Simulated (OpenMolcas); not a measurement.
**singlet CH3O+ at 6 levels**

Wanted: a comparison of 6 runs (HF/STO-3G, B2PLYP/STO-3G, B3LYP/STO-3G, M06-2X/STO-3G, PBE0/STO-3G, MP2/STO-3G) of singlet CH3O+. 

Program for the calculation: OpenMolcas 26.06.

1 further run of the same task is left out (set aside as unsound or not needed).

### 1 Starting point

The species is CH3O+ (5 atoms), meant as a singlet with charge +1. SMILES of the parent species: `[CH2]O`. The shape is that of a PBE0-D4/def2-TZVP optimisation. This is one conformer, not always the lowest. That shape belongs to the parent species and isn't relaxed for this state.

Bond lengths: C1–O2 1.357 Å, C1–H3 1.080 Å, C1–H4 1.084 Å, O2–H5 0.960 Å. Angles: C1–O2–H5 109.6°, O2–C1–H3 113.9°, O2–C1–H4 119.2°, H3–C1–H4 121.2°.

### 2 The energy at HF/STO-3G (run 1)

File calc.input:

```
* CH3O Hartree-Fock
&GATEWAY
BasLib
$CurrDir
Coord
5
angstrom
C       -0.327200      -0.313600       0.020200
O        0.269400       0.900700       0.120200
H       -1.375200      -0.266500      -0.236200
H        0.274300      -1.179600      -0.230000
H        1.208500       0.785300       0.284400
Basis
STO-3G
Group
NoSym
&SEWARD
&SCF
Charge
1
Thresholds
1e-10 1e-07 1e-07 1e-05
PrOrbitals
1 1
```

The basis set STO-3G is read from a file made from the Basis Set Exchange's data (not shown).

Started as:

```sh
$ export MOLCAS_MEM=1860
$ pymolcas calc.input > calc.log
```

Log:

```text
--- Start Module: gateway ---
[...]
--- Stop Module: gateway /rc=_RC_ALL_IS_WELL_ ---
--- Start Module: seward ---
[...]
      Basis functions           13
--- Stop Module: seward /rc=_RC_ALL_IS_WELL_ ---
--- Start Module: scf ---
[...]
       Convergence after  18 Iterations
[...]
::    Total SCF energy                               -112.6849536974
[...]
      Total spin, S                                     0.0000000000
[...]
      Total electronic charge=   16.000000
      Total            charge=    1.000000
[...]
      Dipole Moment (debye):
      Origin of the operator (angstrom)=    0.0158    0.3217    0.0639
                   X=  6.9133E-01               Y= -2.6729E+00               Z= -8.7082E-02           Total=  2.7622E+00
      Center of Charge (angstrom)
[...]
--- Stop Module: scf /rc=_RC_ALL_IS_WELL_ ---
[...]
```

Wall time 1.7 s (1 thread of Arm Neoverse V1, shared host); peak memory 0.37 GiB.

### 3 A single-point energy at B2PLYP/STO-3G (run 2)

File calc.input:

```
* CH3O Kohn-Sham DFT

&GATEWAY
  BasLib = $CurrDir
  Coord
  5
  angstrom
  C       -0.327200      -0.313600       0.020200
  O        0.269400       0.900700       0.120200
  H       -1.375200      -0.266500      -0.236200
  H        0.274300      -1.179600      -0.230000
  H        1.208500       0.785300       0.284400
  Basis = STO-3G
  Group = NoSym

&SEWARD
  GridInput
  Grid=UltraFine
  End of Grid

&SCF
  Charge = 1
  KSDFT = B2PLYP_SCF
  Thresholds = 1e-10 1e-07 1e-07 1e-05
  PrOrbitals = 1 1

&MBPT2
  Frozen = 2
```

The basis set STO-3G is read from a file made from the Basis Set Exchange's data (not shown).

Started as:

```sh
$ export MOLCAS_MEM=1860
$ pymolcas calc.input > calc.log
```

Log:

```text
--- Start Module: gateway ---
[...]
--- Stop Module: gateway /rc=_RC_ALL_IS_WELL_ ---
[...]
      Basis functions           13
[...]
--- Start Module: scf ---
[...]
       Convergence after  16 Iterations
[...]
::    Total KS-DFT energy                            -113.0811249962
[...]
      Total spin, S                                     0.0000000000
[...]
      Total electronic charge=   16.000000
      Total            charge=    1.000000
[...]
      Dipole Moment (debye):
      Origin of the operator (angstrom)=    0.0158    0.3217    0.0639
                   X=  8.9420E-01               Y= -2.3030E+00               Z= -9.2484E-02           Total=  2.4722E+00
      Center of Charge (angstrom)
[...]
--- Stop Module: scf /rc=_RC_ALL_IS_WELL_ ---
[...]
--- Start Module: mbpt2 ---
[...]
 ###    WARNING: MP2 implementation intended for RHF references only         ###
 ###############################################################################
MBPT2 WARNING: Reference function according to RunFile:KS-DFT
I'll assume you know what you're doing and continue
WARNING!
Default frozen orbitals as non valence orbitals is overwritten by user input.
Default values:   2
[...]
       Reference weight ( Cref**2 )         =        0.90003
::    Total MBPT2 energy                             -113.2496996838
[...]
      Total MBPT2 calculations                           0.04      0.04
--- Stop Module: mbpt2 /rc=_RC_ALL_IS_WELL_ ---
[...]
```

Wall time 5.1 s (1 thread of Arm Neoverse V1, shared host); peak memory 0.37 GiB.

Runs 3 to 5 aren't shown in full; the table further down has their settings and results.

### 4 The energy at MP2/STO-3G (run 6)

File calc.input:

```
* CH3O MP2

&GATEWAY
  BasLib=$CurrDir
  Coord
  5
  angstrom
  C       -0.327200      -0.313600       0.020200
  O        0.269400       0.900700       0.120200
  H       -1.375200      -0.266500      -0.236200
  H        0.274300      -1.179600      -0.230000
  H        1.208500       0.785300       0.284400
  Basis=STO-3G
  Group=NoSym

&SEWARD

&SCF
  Charge=1
  Thresholds=1e-10 1e-07 1e-07 1e-05
  PrOrbitals=1 1

&MBPT2
  Frozen=2
```

The basis set STO-3G is read from a file made from the Basis Set Exchange's data (not shown).

Started as:

```sh
$ export MOLCAS_MEM=1860
$ pymolcas calc.input > calc.log
```

Log:

```text
--- Start Module: gateway ---
[...]
--- Stop Module: gateway /rc=_RC_ALL_IS_WELL_ ---
[...]
      Basis functions           13
[...]
--- Start Module: scf ---
[...]
       Convergence after  18 Iterations
[...]
::    Total SCF energy                               -112.6849536974
[...]
      Total spin, S                                     0.0000000000
[...]
      Total electronic charge=   16.000000
      Total            charge=    1.000000
[...]
      Dipole Moment (debye):
      Origin of the operator (angstrom)=    0.0158    0.3217    0.0639
                   X=  6.9133E-01               Y= -2.6729E+00               Z= -8.7082E-02           Total=  2.7622E+00
      Center of Charge (angstrom)
[...]
--- Stop Module: scf /rc=_RC_ALL_IS_WELL_ ---
--- Start Module: mbpt2 ---
[...]
WARNING!
Default frozen orbitals as non valence orbitals is overwritten by user input.
Default values:   2
[...]
       Reference weight ( Cref**2 )         =        0.94655
::    Total MBPT2 energy                             -112.8046304658
[...]
      Total MBPT2 calculations                           0.03      0.04
--- Stop Module: mbpt2 /rc=_RC_ALL_IS_WELL_ ---
[...]
```

Wall time 1.9 s (1 thread of Arm Neoverse V1, shared host); peak memory 0.37 GiB.

### 5 Overview of the runs

```
run          level  frozen core orbitals  integration grid  energy (Eh)  HOMO energy (eV)  LUMO energy (eV)  HOMO–LUMO gap (eV)  wall time
  1      HF/STO-3G                     –                 –  -112.684954            -22.23             -4.88               17.35      1.7 s
  2  B2PLYP/STO-3G                     2         UltraFine  -113.126640            -19.62             -8.14               11.48      5.1 s
  3   B3LYP/STO-3G                     –         UltraFine  -113.279748            -17.67            -10.34                7.33      5.1 s
  4  M06-2X/STO-3G                     –         UltraFine  -113.273280            -19.65             -8.75               10.90      5.7 s
  5    PBE0/STO-3G                     –         UltraFine  -113.169012            -17.99            -10.05                7.94      4.8 s
  6     MP2/STO-3G                     2                 –  -112.804630            -22.23             -4.88               17.35      1.9 s
```

### 6 What came out

| quantity | value |
| --- | --- |
| run 6: total energy | -112.80463 Eh |
| run 6: HOMO energy (Hartree–Fock orbitals) | -22.23 eV |
| run 6: LUMO energy (Hartree–Fock orbitals) | -4.88 eV |
| run 6: HOMO–LUMO gap (Hartree–Fock orbitals) | 17.35 eV |
| run 6: correlation energy (2 core orbitals frozen) | -119.7 mEh |

Over runs 1, 2, 3, 4, 5 the HOMO–LUMO gap runs from 7.33 eV (B3LYP/STO-3G) to 17.35 eV (HF/STO-3G). Exact exchange widens orbital gaps. For B2PLYP the log adds the whole second-order term; the table takes 0.27 of it, as the functional is defined. Totals of different functionals can't be ranked against each other. In runs 1, 2, 3, 4, 5, 6 the basis is minimal, so the values are rough. All runs together took 24 s, the longest 5.7 s.
